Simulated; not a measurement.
# C3H4OS: reading failed and doubtful runs

Aim: try 3 inputs for C3H4OS as typed, read how each ends, and find what has to change.

Program: an electronic-structure code, Gaussian basis. Level of theory: the settings change from run to run. These are calculated values, not measurements.

## 1. The geometry

The geometry comes from an earlier relaxation with PBE0-D4 in a triple-zeta def2 set; it is a stationary point, not always the lowest conformer.

SMILES `C=CSC=O`, 9 atoms, charge 0, spin multiplicity 1.

Atoms are counted from 1 here; the program's logs count them from 0.

Bond lengths: C1–C2 1.326 Å, C1–H6 1.083 Å, C1–H7 1.084 Å, C2–S3 1.744 Å, C2–H8 1.085 Å, S3–C4 1.762 Å, C4–O5 1.197 Å, C4–H9 1.104 Å. Angles: C2–C1–H6 120.0°, C2–C1–H7 122.7°, H6–C1–H7 117.4°, C1–C2–S3 123.2°, C1–C2–H8 123.3°, S3–C2–H8 113.5°, C2–S3–C4 100.5°, S3–C4–O5 126.5°, S3–C4–H9 110.0°, O5–C4–H9 123.5°.

## 2. Input 1

Contents of in.yaml:

```yaml
crystal:
  periodic: [false, false, false]
  atoms:
    - {symbol: C, position_ang: [0.921869, 0.089794, 1.666446]}
    - {symbol: C, position_ang: [0.239441, 0.133938, 0.603926]}
    - {symbol: S, position_ang: [-0.522227, -1.033745, -0.348940]}
    - {symbol: C, position_ang: [-1.203742, -0.262938, -1.817737]}
    - {symbol: O, position_ang: [-0.783668, 0.710691, -2.108040]}
    - {symbol: H, position_ang: [1.558067, 0.973948, 1.949934]}
    - {symbol: H, position_ang: [0.832395, -0.693316, 2.287890]}
    - {symbol: D, position_ang: [0.372933, 1.123558, -0.213460]}
    - {symbol: H, position_ang: [-1.752178, -1.142938, -2.206761]}
basis:
  gaussian: {orbitals: "6-31++G**"}
hamiltonian: {xc: {name: r2SCAN50}, pseudopotentials: {relativity: scalar}}
output: {forces: true}
```

Started as:

```console
$ dft run in.yaml --threads 2 --pin off --events-out ev --progress --plain --max-ram 4352MiB
```

What it wrote:

```text
Error: YAML parse error: error: line 11 column 16: `D` is not an element symbol (H … Og, case-exact)
  --> <input>:11:16
   |
 9 |     - {symbol: H, position_ang: [1.558067, 0.973948, 1.949934]}
10 |     - {symbol: H, position_ang: [0.832395, -0.693316, 2.287890]}
11 |     - {symbol: D, position_ang: [0.372933, 1.123558, -0.213460]}
   |                ^ `D` is not an element symbol (H … Og, case-exact)
12 |     - {symbol: H, position_ang: [-1.752178, -1.142938, -2.206761]}
13 | basis:
   |
```

It took 0.05 s on 2 threads of Arm Neoverse V1, shared host.

Diagnosis: Refused before any calculation. An element symbol is wrong. Its coordinates are also moved off the relaxed structure. Fix: correct the symbol.

## 3. Input 2

Contents of in.yaml:

```yaml
crystal:
  periodic: [false, false, false]
  atoms:
    - {symbol: C, position_ang: [0.964569, 0.125755, 1.666630]}
    - {symbol: C, position_ang: [0.373865, 0.213988, 0.483043]}
    - {symbol: S, position_ang: [-0.601087, -1.063895, -0.194264]}
    - {symbol: C, position_ang: [-1.069858, -0.333084, -1.727975]}
    - {symbol: O, position_ang: [-0.759098, 0.752971, -2.123808]}
    - {symbol: H, position_ang: [1.558792, 0.951829, 2.037498]}
    - {symbol: H, position_ang: [0.881713, -0.751468, 2.297906]}
    - {symbol: H, position_ang: [0.449568, 1.086639, -0.157646]}
    - {symbol: H, position_ang: [-1.709964, -1.029134, -2.298584]}
basis:
  gaussian: {orbitals: "6-31++G**"}
magnetization: {spin_polarized: true, initial_magnetization: 1}
hamiltonian: {xc: {name: SVWN5}}
scf: {lower_state_search: light}
```

Same command.

What it wrote:

```text
Error: a molecule whose nuclei and cores have a total charge of 46 cannot have a net charge of 0 together with 1 unpaired electrons
```

Run time: 0.05 s. Hardware: 2 threads of Arm Neoverse V1, shared host.

Diagnosis: The program refused the input. The number of unpaired electrons doesn't fit the electron count. To mend it, make charge and initial_magnetization agree: an even electron count takes an even number of unpaired electrons.

## 4. Input 3

Contents of in.yaml:

```yaml
crystal:
  periodic: [false, false, false]
  atoms:
    - {symbol: C, position_ang: [0.964569, 0.125755, 1.666630]}
    - {symbol: C, position_ang: [0.373865, 0.213988, 0.483043]}
    - {symbol: S, position_ang: [-0.601087, -1.063895, -0.194264]}
    - {symbol: C, position_ang: [-1.069858, -0.333084, -1.727975]}
    - {symbol: O, position_ang: [-0.759098, 0.752971, -2.123808]}
    - {symbol: H, position_ang: [1.558792, 0.951829, 2.037498]}
    - {symbol: H, position_ang: [0.881713, -0.751468, 2.297906]}
    - {symbol: H, position_ang: [0.449568, 1.086639, -0.157646]}
    - {symbol: H, position_ang: [-1.709964, -1.029134, -2.298584]}
basis:
  gaussian: {orbitals: def2-mTZVPP, final_grid: {core_spheres: 8, valence_spheres: 7, degree: 23}}
total_charge: -1
magnetization: {spin_polarized: true, initial_magnetization: 1}
hamiltonian: {xc: {name: wB97X-D}}
```

Launched as before.

What it wrote:

```text
Error: YAML parse error: error: line 17 column 19: hamiltonian.xc: no functional is named "wB97X-D"; the names, which are not case-sensitive, are SVWN5, SPW92, PBE, PBE0, PBEsol, revPBE, revPBE0, RPBE, rPW86-PBE, HSE06, wPBEh, LC-wPBE, HISS, HF, BLYP, B3LYP, B3LYP5, BHLYP, CAM-B3LYP, r2SCAN, r2SCANh, r2SCAN0, r2SCAN50, B97, wB97, wB97X, wB97X-V, B97M-V, wB97M-V, B2PLYP, B2GP-PLYP, PBE0-DH, PBE-QIDH
  --> <input>:17:19
   |
15 | total_charge: -1
16 | magnetization: {spin_polarized: true, initial_magnetization: 1}
17 | hamiltonian: {xc: {name: wB97X-D}}
   |                   ^ hamiltonian.xc: no functional is named "wB97X-D"; the names, which are not case-sensitive, are SVWN5, SPW92, PBE, PBE0, PBEsol, revPBE, revPBE0, RPBE, rPW86-PBE, HSE06, wPBEh, LC-wPBE, HISS, HF, BLYP, B3LYP, B3LYP5, BHLYP, CAM-B3LYP, r2SCAN, r2SCANh, r2SCAN0, r2SCAN50, B97, wB97, wB97X, wB97X-V, B97M-V, wB97M-V, B2PLYP, B2GP-PLYP, PBE0-DH, PBE-QIDH
```

Run time: 0.05 s. Hardware: 2 threads of Arm Neoverse V1, shared host.

**Diagnosis.** The program refused the input. The method's name isn't one that the program takes here. It also asks for charge -1 and multiplicity 2, another species or state than the molecule above. Fix: name a functional that the program knows, and set charge and spin to those of the species named.

## 5. Summary

| input | level | ended | cause | time |
| --- | --- | --- | --- | --- |
| 1 | r2SCAN50/6-31++G** | refused | an element symbol is wrong | 0.05 s |
| 2 | SVWN5/6-31++G** | refused | the number of unpaired electrons doesn't fit the electron count | 0.05 s |
| 3 | wB97X-D/def2-mTZVPP | refused | the method's name isn't one that the program takes here | 0.05 s |

In words: 3 refused. A refusal costs next to no computing time.
